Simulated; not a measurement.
A run for the program: R-CCSD(T)/aug-cc-pV(D+d)Z on CH3Cl (SMILES CCl) with ghost functions, monomers drawn apart or pushed together. Files ending in .json are basis or fitting sets from the Basis Set Exchange.

Input:
```yaml
crystal:
  periodic: [false, false, false]
  atoms:
    - {symbol: C, position_ang: [-0.62934311, -0.92796394, 4.34428471]}
    - {symbol: Cl, position_ang: [1.16091314, -0.86009169, 4.18303217]}
    - {symbol: H, position_ang: [-1.06066778, -0.69290530, 3.37559863]}
    - {symbol: H, position_ang: [-0.90114538, -1.93133157, 4.65703036]}
    - {symbol: H, position_ang: [-0.92754030, -0.19852938, 5.09090630]}
basis:
  gaussian:
    orbitals: aug-cc-pV_D+d_Z.json
    ghost_atoms:
      - {symbol: S, position_ang: [-0.31625139, 0.11783703, -0.45729565]}
      - {symbol: H, position_ang: [-0.22977986, 1.43462952, -0.20979202]}
      - {symbol: H, position_ang: [0.59313329, -0.17891188, 0.48813437]}
magnetization: {spin_polarized: false}
correlation: {method: ccsd_t, electrons: outside_noble_gas}
scf: {lower_state_search: off}
```

The head of its log:

```
WARN dft: RAYON_NUM_THREADS=1 ignored (pool sized by the plan → 1); use --threads N
Functional definition: HF
these checks for a lower state are left out or cut short: stability, starts, cluster_reference, orbital_swaps, neighbouring_geometries, increment
integrals: 0.25 GiB planned
1142 factors; integrals over basis functions are off by at most 1.6e-3 eV
mean field: 0.27 GiB planned
mean field evaluation 1: about -13581.1738 eV, gradient 1.5e1 eV
mean field evaluation 2: about -13581.1742 eV, gradient 1.5e1 eV
mean field evaluation 4: about -13581.8486 eV, gradient 1.7e0 eV
mean field evaluation 8: about -13581.8579 eV, gradient 3.7e-5 eV
mean field -13581.85793742 eV, -499.1240730861 hartree, gradient 1.3e-6 eV, S^2 0.000000; 0 other end points of the search recorded, 0 dependent functions left out
6 core orbitals not correlated
reference -13581.85793742 eV, -499.1240730861 hartree; 7, 7 occupied and 119, 119 virtual orbitals, 1142 factors
```

Question: What total energy does the run end on?

Answer: -499.4719 hartree (reference determinant -499.1241, T1 diagnostic 0.008).
